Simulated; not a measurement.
Stretching the C1–F2 bond in CF (multiplicity 2 held). Energies count from the point at 1.275 Å.


R- and RO- levels are restricted; in cc, def2 and unpolarised 6-31G sets they are followed outwards from rest. U- levels take the lowest unrestricted solution at each point, which mixes spins at long bonds. Curves can end on different states.

Run with Gaussian orbitals.

**Question.** One of these levels gives 585.3 kJ/mol for the energy at R = 5.102 Å. Name it.
A) U-HF/cc-pVTZ
B) RO-PBE/cc-pVTZ
C) U-PBE/cc-pVTZ
D) RO-HF/cc-pVTZ

**Answer.** C, U-PBE/cc-pVTZ. The others give 993.8 (RO-HF/cc-pVTZ), 335.2 (U-HF/cc-pVTZ), 677.5 (RO-PBE/cc-pVTZ)

Doubts at one or more of the structures used: a restricted determinant that unrestricted orbitals would lower (RO-HF/cc-pVTZ, RO-PBE/cc-pVTZ); a spin-contaminated determinant (U-HF/cc-pVTZ, U-PBE/cc-pVTZ).
